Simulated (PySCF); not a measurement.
Isomers of C7H8, one GFN2-xTB conformer each. Single-point energies are computed at PBE0/pcSseg-1 (PySCF, gas phase, no added dispersion term), electronic only.

```
                         SMILES  GFN2-xTB relative energy (kcal/mol)
               C#C[C@H]1CC12CC2                                 40.6
         C1=C[C@H]2C=C[C@@H]1C2                                  0.8
                C1=CC2(C=C1)CC2                                  0.0
                   C1=CC=CCC=C1                                  3.0
C[C@@]12C=C[C@H]3[C@@H]1[C@H]32                                 22.4
```

Conformers: `[CH:1]1=[CH:2][CH:3]=[CH:4][CH2:5][CH:6]=[CH:7]1` with C1–C2–C3–C4 -35°, C3–C4–C5–C6 71°, C4–C5–C6–C7 -71°, C2–C1–C7–C6 35°.

**Question.** What does PBE0/pcSseg-1 give for the same structures?

**Answer.** 
```csv
SMILES,PBE0/pcSseg-1 E (Eh),PBE0/pcSseg-1 (kcal/mol),GFN2-xTB (kcal/mol),point group
C1=CC=CCC=C1,-271.14306,0.0,3.0,Cs
C1=CC2(C=C1)CC2,-271.13047,7.9,0.0,C2v
C1=C[C@H]2C=C[C@@H]1C2,-271.11966,14.7,0.8,C2v
C[C@@]12C=C[C@H]3[C@@H]1[C@H]32,-271.08540,36.2,22.4,Cs
C#C[C@H]1CC12CC2,-271.05318,56.4,40.6,C1
```

GFN2-xTB puts C1=CC2(C=C1)CC2 lowest instead; measured from each level's own lowest isomer, the values differ by up to 15.8 kcal/mol (C#C[C@H]1CC12CC2: 40.6 against 56.4). As drawn, the lowest has a C=C bond outside aromatic rings, which the highest lacks; the highest has a three-membered ring, a C≡C bond and a quaternary carbon, which the lowest lacks.

**Question.** Which frontier levels, dipoles and rotational constants go with these structures?

**Answer.** 
```csv
SMILES,"HOMO (eV, PBE0/pcSseg-1)",LUMO (eV),dipole (D),"A, B, C (MHz)"
C1=CC=CCC=C1,-6.54,-0.79,0.35,"3814, 3727, 2105"
C1=CC2(C=C1)CC2,-6.17,-0.57,1.11,"6241, 2476, 2055"
C1=C[C@H]2C=C[C@@H]1C2,-6.42,-0.27,0.09,"4331, 3719, 3291"
C[C@@]12C=C[C@H]3[C@@H]1[C@H]32,-6.21,0.33,0.97,"5328, 3191, 2343"
C#C[C@H]1CC12CC2,-7.17,1.07,0.97,"5569, 1927, 1661"
```

Time and hardware: 5 timed runs behind this (PBE0/pcSseg-1 NMR shielding; inputs of 15 atoms) needed 14 to 26 s of wall time each (median 18 s), on one thread of Arm Neoverse V1 (where recorded). Some hosts were shared, so the times are rough.
